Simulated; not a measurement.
**C3H3NO: ladder of methods at one geometry from a Python script**

Aim: a ladder of methods at one geometry, for C3H3NO, run from a script.

Program: an electronic-structure code, driven from Python. The levels of theory stand in the script. These are calculated values, not measurements.

### 1 The system

Bond lengths: O1–C2 1.219 Å, C2–C3 1.442 Å, C3–N4 1.262 Å, C3–C5 1.393 Å, N4–C5 1.605 Å, C2–H6 1.100 Å, C5–H7 1.079 Å, C5–H8 1.079 Å. Angles: O1–C2–C3 121.1°, O1–C2–H6 124.0°, C3–C2–H6 114.9°, C2–C3–N4 146.7°, C2–C3–C5 139.1°, N4–C3–C5 74.2°, C3–N4–C5 56.6°, C3–C5–N4 49.2°, C3–C5–H7 120.6°, C3–C5–H8 120.6°, N4–C5–H7 111.9°, N4–C5–H8 111.9°, H7–C5–H8 118.4°.

The script holds or builds the structure itself.

### 2 Script

Contents of methods_c3h3no.py:

```python
"""C3H3NO at several levels of theory."""

from pathlib import Path
import warnings

import dft as az
import numpy as np

warnings.simplefilter("ignore", az.DeckWarning)

mol = (
    az.Crystal.molecule()
    .atom("O", (2.3804, -0.5634, -0.1554))
    .atom("C", (1.4104, 0.175, -0.1576))
    .atom("C", (0.0787, -0.3442, 0.0368))
    .atom("N", (-0.6375, -1.3639, 0.2367))
    .atom("C", (-1.2332, 0.1204, 0.1026))
    .atom("H", (1.4671, 1.2638, -0.3032))
    .atom("H", (-1.6453, 0.474, 1.0355))
    .atom("H", (-1.8206, 0.2382, -0.7954))
)

model = mol.calculation().basis(gaussian="def2-SVP")

print("functional    E (Ha)        dipole (D)   HOMO (eV)  LUMO (eV)")
for name in ["revpbe", "b3lyp", "r2scan", "cam_b3lyp"]:
    rep = model.functional(name).forces().orbitals().run(runs_dir="runs").report
    lines = Path(rep["orbitals_path"]).read_text().splitlines()
    field_of = lambda key: [line.split("=")[1].strip() for line in lines if line.startswith(key)]
    orbitals = [(27.211386 * float(e), s, float(n)) for e, s, n in zip(field_of("Ene="), field_of("Spin="), field_of("Occup="))]
    homo = max(e for e, _, n in orbitals if n > 0.5)
    lumo = min(e for e, _, n in orbitals if n < 0.5)
    dipole = 4.803205 * np.linalg.norm(rep["charge_distribution"]["dipole_moment_e_ang"])
    print(f"{name:10s} {rep['free_energy_ev'] / 27.211386246:14.6f} {dipole:9.3f} {homo:11.3f} {lumo:10.3f}")
```

### 3 The run

Started as:

```bash
> python methods_c3h3no.py
```

Output:

```text
functional    E (Ha)        dipole (D)   HOMO (eV)  LUMO (eV)
revpbe        -245.745817     2.969      -6.266     -3.896
b3lyp         -245.800545     3.221      -7.676     -3.147
r2scan        -245.662118     3.241      -6.727     -3.956
cam_b3lyp     -245.682805     3.327      -9.358     -1.673
```

Run time: 10 s. Hardware: 1 thread of Arm Neoverse V2, shared host; peak memory 0.23 GiB.

### 4 Run by run

From the records of these 4 runs:

```csv
run,functional,energy (eV),SCF cycles,CPU time (s)
1,revpbe,-6687.0844,19,1.7
2,b3lyp,-6688.5736,18,2.2
3,r2scan,-6684.8068,16,3.1
4,cam_b3lyp,-6685.3697,19,2.5
```

Totals hang on method, basis and potentials, so only like runs compare.

The fields below are those of run 1.

### 5 The molecule's orbitals and density

Orbitals, density, ELF and potential are computed afterwards from the orbital file.

Frontier orbitals at revPBE/def2-SVP, with the share of their density that lies nearest to each atom:

```csv
orbital,energy (eV),lies on
HOMO,-6.27,"O1 59 %; C3, C5 about 9 % each; H6 9 %"
LUMO,-3.90,N4 28 %; O1 27 %; C2 24 %
```

ELF in a plane through or near 6 of the atoms.

Ten even steps from '0' (0.00) to '9' (1.00):
```
0000000000000000000000000000
0000000000000000000000000000
0000000000000000000000000000
0000000134420000000000000000
0000000479851000000000000000
0000002899983001100000000000
0000000899993003421000000000
0000000489982026654210000000
0000121255554478635530000000
0003577663878468263630000000
0004788773488427324530000000
0004697656376436676420000000
0002588885124784586310000000
0000267885001673488310000000
0000024662001688998310000000
0000000110001579986200000000
0000000000000467764100000000
0000000000000123321000000000
0000000000000000000000000000
0000000000000000000000000000
```
The map spans 9.9 Å across and 7.9 Å up, centred on the molecule. Atoms in the plane (x, y in Å): O1 (-2.4, -0.6), C2 (-1.4, 0.1), C3 (-0.1, -0.3), N4 (0.7, -1.4), C5 (1.2, 0.1), H6 (-1.5, 1.2).

log10 of the density (e/Å³) in the same plane.

Ten even steps from '0' (-4.0) to '9' (1.7):
```
0000000000000000000000000000
0000000000000000000000000000
0000000111111000000000000000
0000011223322111111000000000
0000012334433222222110000000
0000123445544333333321100000
0000123566654444444432210000
0001234567765555666543210000
0012345667766666777654321000
0023456778977777797654321000
0124567778877887787654321000
0124578987667987766553310000
0024567876556778776543210000
0013456665445679876442100000
0002344444344667765432100000
0000122332233556654321000000
0000011111123445544320000000
0000000000012233332100000000
0000000000000111111000000000
0000000000000000000000000000
```
The map spans 9.9 Å across and 7.9 Å up, centred on the molecule. Atoms in the plane (x, y in Å): O1 (-2.4, -0.6), C2 (-1.4, 0.1), C3 (-0.1, -0.3), N4 (0.7, -1.4), C5 (1.2, 0.1), H6 (-1.5, 1.2).

On the surface of density 0.002 e/bohr³ the electrostatic potential runs from -1.29 V near N4 to 1.55 V near C2.

### 6 Outcome

| quantity | value |
| --- | --- |
| runs compared | 4 |
| HOMO-LUMO gap of the mean field (revPBE/def2-SVP) | 2.37 eV |

**Reading.** All 4 runs converged, in 16 to 19 cycles. Reading the output:
- The geometry is a force-field or estimated start, not a minimum of this method, and the basis set is short of its limit. A lower total doesn't mark the better method: functionals have no common bound, and MP2 and coupled cluster aren't variational.
- b3lyp holds the VWN-RPA fit, as in Gaussian; the form of ORCA and Turbomole is b3lyp5.
- Levels such as HOMO and LUMO are orbital energies: with these approximate functionals they aren't the ionisation energy and electron affinity, and their gap isn't the fundamental gap.
